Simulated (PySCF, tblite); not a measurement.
Isomers of C5H10N (doublet state), one GFN2-xTB conformer each. Single-point energies are computed at B3LYP/pcH-1 (PySCF, gas phase, no added dispersion term), electronic only. GFN2-xTB treats the open shell by occupation alone, and not every SCF solution was tested for stability.

| SMILES | GFN2-xTB relative energy (kcal/mol) |
| --- | --- |
| CCN1[CH]CC1 | 18.4 |
| C=C[C](C)NC | 12.0 |
| [H]/[C]=C\N(C)CC | 43.6 |
| C/[C]=C\[C@H](C)N | 44.8 |
| C[C@@H]1CC[CH]N1 | 1.9 |
| CN1[CH]CCC1 | 0.0 |
| [CH2]N[C@H](C)C=C | 34.8 |
| [H]/N=C/C([CH2])(C)C | 38.5 |
| CCN1C[CH]C1 | 28.1 |
| CC[C]1CCN1 | 20.1 |
| [CH2]C(=C)N(C)C | 21.5 |

Conformers: `[CH3:1][CH2:2][N:3]1[CH:4][CH2:5][CH2:6]1` (doublet state) with C1–C2–N3–C4 168°, C2–N3–C4–C5 148°, N3–C4–C5–C6 -10°, C4–C5–C6–N3 10°, C2–N3–C6–C5 -148°; `[CH2:1]=[CH:2][C:3]([CH3:4])[NH:5][CH3:6]` (doublet state) with C1–C2–C3–C4 -1°, C2–C3–N5–C6 -158°; `[H]/[C:1]=[CH:2]\[N:3]([CH3:4])[CH2:5][CH3:6]` (doublet state) with C1–C2–N3–C4 6°, C2–N3–C5–C6 -73°; `[CH3:1]/[C:2]=[CH:3]\[C@H:4]([CH3:5])[NH2:6]` (doublet state) with C2–C3–C4–C5 -108°, C3–C4–N6–H -174° and 66°; `[CH3:1][C@@H:2]1[CH2:3][CH2:4][CH:5][NH:6]1` (doublet state) with C1–C2–C3–C4 -153°, C2–C3–C4–C5 30°, C3–C4–C5–N6 -17°, C4–C5–N6–C2 -5°; `[CH3:1][N:2]1[CH:3][CH2:4][CH2:5][CH2:6]1` (doublet state) with C1–N2–C3–C4 146°, N2–C3–C4–C5 17°, C3–C4–C5–C6 -30°, C4–C5–C6–N2 33°; `[CH2:1][NH:2][C@H:3]([CH3:4])[CH:5]=[CH2:6]` (doublet state) with H–C1–N2–C3 -45° and 164°, C1–N2–C3–C4 53°, N2–C3–C5–C6 -116°; `[H]/[N:6]=[CH:5]/[C:2]([CH2:1])([CH3:3])[CH3:4]` (doublet state) with H–C1–C2–C3 -22° and 170°, C1–C2–C5–N6 10°; `[CH3:1][CH2:2][N:3]1[CH2:4][CH:5][CH2:6]1` (doublet state) with C1–C2–N3–C4 178°; `[CH3:1][CH2:2][C:3]1[CH2:4][CH2:5][NH:6]1` (doublet state) with C1–C2–C3–C4 -173°, C2–C3–C4–C5 -152°, C3–C4–C5–N6 10°, C4–C5–N6–C3 -11°, C2–C3–N6–C5 155°; `[CH2:1][C:2](=[CH2:3])[N:4]([CH3:5])[CH3:6]` (doublet state) with H–C1–C2–C3 -4° and 175°.

**Question.** What does B3LYP/pcH-1 give for the same structures?

**Answer.** 
| SMILES | B3LYP/pcH-1 E (Eh) | B3LYP/pcH-1 (kcal/mol) | GFN2-xTB (kcal/mol) | point group |
| --- | --- | --- | --- | --- |
| C[C@@H]1CC[CH]N1 | -251.27238 | 0.0 | 1.9 | C1 |
| C=C[C](C)NC | -251.27185 | 0.3 | 12.0 | C1 |
| CN1[CH]CCC1 | -251.26405 | 5.2 | 0.0 | C1 |
| [CH2]C(=C)N(C)C | -251.24880 | 14.8 | 21.5 | C1 |
| [H]/N=C/C([CH2])(C)C | -251.24613 | 16.5 | 38.5 | C1 |
| [CH2]N[C@H](C)C=C | -251.24388 | 17.9 | 34.8 | C1 |
| CC[C]1CCN1 | -251.24142 | 19.4 | 20.1 | C1 |
| CCN1[CH]CC1 | -251.23301 | 24.7 | 18.4 | C1 |
| C/[C]=C\[C@H](C)N | -251.22954 | 26.9 | 44.8 | C1 |
| CCN1C[CH]C1 | -251.21673 | 34.9 | 28.1 | C1 |
| [H]/[C]=C\N(C)CC | -251.21231 | 37.7 | 43.6 | C1 |

GFN2-xTB puts CN1[CH]CCC1 lowest instead; measured from each level's own lowest isomer, the values differ by up to 22.0 kcal/mol ([H]/N=C/C([CH2])(C)C: 38.5 against 16.5). As drawn, the lowest has an N–H bond, which the highest lacks. Neighbours under 5.0 kcal/mol apart (C[C@@H]1CC[CH]N1 and C=C[C](C)NC; C=C[C](C)NC and CN1[CH]CCC1; [CH2]C(=C)N(C)C and [H]/N=C/C([CH2])(C)C; [H]/N=C/C([CH2])(C)C and [CH2]N[C@H](C)C=C; others) can change places with a better method, another conformer or zero-point energy.

**Question.** What happens when harmonic zero-point energies from GFN2-xTB frequencies are added?

**Answer.** 
```csv
SMILES,ZPE (kcal/mol),electronic (kcal/mol),with ZPE (kcal/mol)
C[C@@H]1CC[CH]N1,88.0,0.0,1.6
C=C[C](C)NC,86.1,0.3,0.0
CN1[CH]CCC1,87.7,5.2,6.5
[CH2]C(=C)N(C)C,85.4,14.8,13.8
[H]/N=C/C([CH2])(C)C,84.8,16.5,14.9
[CH2]N[C@H](C)C=C,85.5,17.9,17.0
CC[C]1CCN1,87.6,19.4,20.7
CCN1[CH]CC1,87.3,24.7,25.6
C/[C]=C\[C@H](C)N,85.8,26.9,26.3
CCN1C[CH]C1,86.5,34.9,35.0
[H]/[C]=C\N(C)CC,85.8,37.7,37.1
```

The zero-point energies span 3.2 kcal/mol. C=C[C](C)NC becomes the lowest.

Wall times with 16 atoms in the input: PySCF (11 runs), 35 s to 1.7 min each. They ran on one thread of various Arm Neoverse and Intel Xeon processors. The times give a sense of scale. The hosts were shared with other jobs, which can slow a run.
